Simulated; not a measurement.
# CH4 (methane), step by step

We compute a series of 28 runs (HF/6-31G*, RPA@PBE/6-31G*, UBLYP/6-31G*, r2SCAN/6-31G*) of CH4 (methane). 

The results are computed with an electronic-structure code.

## (1) The molecule

CH4 has 5 atoms, charge 0, and is taken as a singlet. As SMILES, `C`. The start is not the relaxed shape.

Bond lengths: C1–H2 1.090 Å, C1–H3 0.981 Å, C1–H4 1.090 Å, C1–H5 1.090 Å. Angles: H2–C1–H3 109.5°, H2–C1–H4 109.5°, H2–C1–H5 109.5°, H3–C1–H4 109.5°, H3–C1–H5 109.5°, H4–C1–H5 109.5°.

## (2) Energy and gradient at HF/6-31G(d) (Cartesian functions) (run 1)

Contents of in.yaml:

```yaml
crystal:
  periodic: [false, false, false]
  atoms:
    - {symbol: C, position_ang: [-0.100638, 0.039508, -0.013286]}
    - {symbol: H, position_ang: [0.058362, -0.203692, 1.036914]}
    - {symbol: H, position_ang: [-1.006700, 0.395200, -0.132900]}
    - {symbol: H, position_ang: [0.019062, -0.859992, -0.616586]}
    - {symbol: H, position_ang: [0.627462, 0.786908, -0.327186]}
basis:
  gaussian:
    orbitals: "6-31G*"
magnetization:
  spin_polarized: false
  initial_magnetization: 0
hamiltonian:
  xc: hf
output:
  forces: true
```

Started as:

```console
dft run in.yaml --threads 1 --pin off --max-ram 2610MiB --events-out events.jsonl --progress --plain --runs-dir runs
```

Log:

```text
Warning: RAYON_NUM_THREADS=1 ignored (pool sized by the plan → 1); use --threads N
Functional definition: HF
  name "HF"
  exchange = exact_x
  correlation = 0
270 factors; integrals over basis functions are off by at most 6.2e-4 eV
mean field evaluation 1: about -1092.7097 eV, gradient 1.8e1 eV
mean field evaluation 2: about -1092.7077 eV, gradient 1.8e1 eV
mean field evaluation 4: about -1093.5188 eV, gradient 1.3e0 eV
mean field evaluation 8: about -1093.5249 eV, gradient 5.4e-6 eV
mean field -1093.52487106 eV, -40.1862977938 hartree, gradient 7.2e-6 eV, S^2 0.000000; 0 other end points of the search recorded, 0 dependent functions left out
the calculation of the forces begins
reference -1093.52487106 eV, -40.1862977938 hartree; 5, 5 occupied and 18, 18 virtual orbitals, 270 factors
Total energy: -1093.52487106 eV, -40.1862977938 hartree
Atom 0 at    -0.100638     0.039508    -0.013286 Å, force     4.706269    -1.849321     0.621814 eV/Å
Atom 1 at     0.058362    -0.203692     1.036914 Å, force     0.053119     0.016530    -0.208207 eV/Å
Atom 2 at    -1.006700     0.395200    -0.132900 Å, force    -4.755293     1.867164    -0.628113 eV/Å
Atom 3 at     0.019062    -0.859992    -0.616586 Å, force     0.061308     0.154835     0.138164 eV/Å
Atom 4 at     0.627462     0.786908    -0.327186 Å, force    -0.065403    -0.189207     0.076343 eV/Å
Dipole moment:    -0.014838     0.005835    -0.001955 e Å
```

Run time: 0.12 s. Hardware: 1 thread of Arm Neoverse V1, shared host.

## (3) The distorted shape: energy and gradient at HF/6-31G(d) (Cartesian functions) (run 2)

Contents of molecule.yaml:

```yaml
crystal:
  periodic: [false, false, false]
  atoms:
    - {symbol: C, position_ang: [-0.050379, 0.019777, -0.006651]}
    - {symbol: H, position_ang: [0.108621, -0.223423, 1.043549]}
    - {symbol: H, position_ang: [-1.006700, 0.395200, -0.132900]}
    - {symbol: H, position_ang: [0.069321, -0.879723, -0.609951]}
    - {symbol: H, position_ang: [0.677721, 0.767177, -0.320551]}
basis:
  gaussian: {orbitals: "6-31G*"}
hamiltonian: {xc: hf}
output: {forces: true}
```

Started as:

```console
dft run molecule.yaml --threads 1 --pin off --max-ram 2610MiB --events-out events.jsonl --progress --plain --runs-dir runs
```

Log, shortened:

```text
Warning: RAYON_NUM_THREADS=1 ignored (pool sized by the plan → 1); use --threads N
[... 2 set-up lines as earlier in the session ...]
[...]
270 factors; integrals over basis functions are off by at most 6.3e-4 eV
[...]
mean field -1093.71673000 eV, -40.1933484796 hartree, gradient 7.1e-6 eV, S^2 0.000000; 0 other end points of the search recorded, 0 dependent functions left out
[...]
reference -1093.71673000 eV, -40.1933484796 hartree; 5, 5 occupied and 18, 18 virtual orbitals, 270 factors
Total energy: -1093.71673000 eV, -40.1933484796 hartree
Atom 0 at    -0.050379     0.019777    -0.006651 Å, force     1.975115    -0.777147     0.261248 eV/Å
Atom 1 at     0.108621    -0.223423     1.043549 Å, force     0.012495     0.031906    -0.210312 eV/Å
Atom 2 at    -1.006700     0.395200    -0.132900 Å, force    -1.903961     0.747795    -0.251671 eV/Å
Atom 3 at     0.069321    -0.879723    -0.609951 Å, force     0.020561     0.168132     0.130822 eV/Å
Atom 4 at     0.677721     0.767177    -0.320551 Å, force    -0.104209    -0.170686     0.069913 eV/Å
Dipole moment:    -0.008232     0.003241    -0.001082 e Å
```

It took 0.12 s on 1 thread of Arm Neoverse V1, shared host.

Runs 3 to 27 aren't shown in full; the table further down has their settings and results.

## (4) The distorted shape: a single-point energy at r2SCAN/6-31G(d) (Cartesian functions) (run 28)

Contents of job.yaml:

```yaml
crystal:
  periodic: [false, false, false]
  atoms:
    - {symbol: C, position_ang: [0.301994, -0.118554, 0.039868]}
    - {symbol: H, position_ang: [0.460994, -0.361754, 1.090068]}
    - {symbol: H, position_ang: [-1.006700, 0.395200, -0.132900]}
    - {symbol: H, position_ang: [0.421694, -1.018054, -0.563432]}
    - {symbol: H, position_ang: [1.030094, 0.628846, -0.274032]}
basis:
  gaussian: {orbitals: "6-31G*"}
hamiltonian: {xc: {name: r2SCAN}}
```

Started as:

```console
dft run job.yaml --threads 1 --pin off --max-ram 2610MiB --events-out events.jsonl --progress --plain --runs-dir runs
```

Log:

```text
Warning: RAYON_NUM_THREADS=1 ignored (pool sized by the plan → 1); use --threads N
Functional definition: r2SCAN
  name "r2SCAN"
  parameter k0 = 0.174
  parameter k1 = 0.065
  parameter a1 = 4.9479
  exchange = r2scan_x(k0 = k0, k1 = k1, a1 = a1)
  correlation = r2scan_c
270 factors; integrals over basis functions are off by at most 8.8e-4 eV
mean field evaluation 1: about -1096.8634 eV, gradient 3.8e1 eV
mean field evaluation 2: about -1093.7565 eV, gradient 4.8e1 eV
mean field evaluation 4: about -1100.4856 eV, gradient 3.5e-1 eV
mean field evaluation 8: about -1100.4796 eV, gradient 1.7e-3 eV
mean field -1100.47963363 eV, -40.4418806041 hartree, gradient 2.7e-5 eV, S^2 0.000000; 0 other end points of the search recorded, 0 dependent functions left out
reference -1100.47963813 eV, -40.4418807693 hartree; 5, 5 occupied and 18, 18 virtual orbitals, 270 factors
Total energy: -1100.47963813 eV, -40.4418807693 hartree
```

Wall time 0.66 s (1 thread of Arm Neoverse V1, shared host).

## (5) Overview of the runs

| run | level | task | frozen core orbitals | bond length | energy (Eh) | wall time |
| --- | --- | --- | --- | --- | --- | --- |
| 1 | HF/6-31G* (Cartesian functions) | gradient | – | 0.9807 | -40.186298 | 0.12 s |
| 2 | HF/6-31G* (Cartesian functions) | gradient | – | 1.0351 | -40.193348 | 0.12 s |
| 3 | HF/6-31G* (Cartesian functions) | energy | – | 1.0896 | -40.195074 | 0.08 s |
| 4 | HF/6-31G* (Cartesian functions) | gradient | – | 1.1441 | -40.192866 | 0.12 s |
| 5 | HF/6-31G* (Cartesian functions) | energy | – | 1.1986 | -40.187789 | 0.08 s |
| 6 | HF/6-31G* (Cartesian functions) | gradient | – | 1.3076 | -40.172047 | 0.12 s |
| 7 | HF/6-31G* (Cartesian functions) | gradient | – | 1.4165 | -40.152214 | 0.12 s |
| 8 | RPA@PBE/6-31G* (Cartesian functions) | energy | 1 | 0.9807 | -40.422355 | 0.4 s |
| 9 | RPA@PBE/6-31G* (Cartesian functions) | energy | 1 | 1.0351 | -40.430391 | 0.4 s |
| 10 | RPA@PBE/6-31G* (Cartesian functions) | energy | 1 | 1.0896 | -40.433155 | 0.4 s |
| 11 | RPA@PBE/6-31G* (Cartesian functions) | energy | 1 | 1.1441 | -40.432040 | 0.4 s |
| 12 | RPA@PBE/6-31G* (Cartesian functions) | energy | 1 | 1.1986 | -40.428111 | 0.4 s |
| 13 | RPA@PBE/6-31G* (Cartesian functions) | energy | 1 | 1.3076 | -40.414854 | 0.4 s |
| 14 | RPA@PBE/6-31G* (Cartesian functions) | energy | 1 | 1.4165 | -40.397803 | 0.4 s |
| 15 | UBLYP/6-31G* (Cartesian functions) | gradient | – | 0.9807 | -40.468088 | 0.5 s |
| 16 | UBLYP/6-31G* (Cartesian functions) | energy | – | 1.0351 | -40.476032 | 0.4 s |
| 17 | UBLYP/6-31G* (Cartesian functions) | gradient | – | 1.0896 | -40.478844 | 0.46 s |
| 18 | UBLYP/6-31G* (Cartesian functions) | gradient | – | 1.1441 | -40.477885 | 0.48 s |
| 19 | UBLYP/6-31G* (Cartesian functions) | energy | – | 1.1986 | -40.474190 | 0.4 s |
| 20 | UBLYP/6-31G* (Cartesian functions) | energy | – | 1.3076 | -40.461511 | 0.42 s |
| 21 | UBLYP/6-31G* (Cartesian functions) | gradient | – | 1.4165 | -40.445008 | 0.48 s |
| 22 | r2SCAN/6-31G* (Cartesian functions) | gradient | – | 0.9807 | -40.469230 | 0.75 s |
| 23 | r2SCAN/6-31G* (Cartesian functions) | gradient | – | 1.0351 | -40.476805 | 0.77 s |
| 24 | r2SCAN/6-31G* (Cartesian functions) | energy | – | 1.0896 | -40.479179 | 0.66 s |
| 25 | r2SCAN/6-31G* (Cartesian functions) | energy | – | 1.1441 | -40.477724 | 0.67 s |
| 26 | r2SCAN/6-31G* (Cartesian functions) | gradient | – | 1.1986 | -40.473489 | 0.77 s |
| 27 | r2SCAN/6-31G* (Cartesian functions) | energy | – | 1.3076 | -40.459634 | 0.66 s |
| 28 | r2SCAN/6-31G* (Cartesian functions) | energy | – | 1.4165 | -40.441881 | 0.66 s |

## (6) What came out

| quantity | value |
| --- | --- |
| distorted shape, run 28: total energy | -40.44188 Eh |

Totals of different functionals can't be ranked against each other. All runs together took 12 s, the longest 0.77 s.
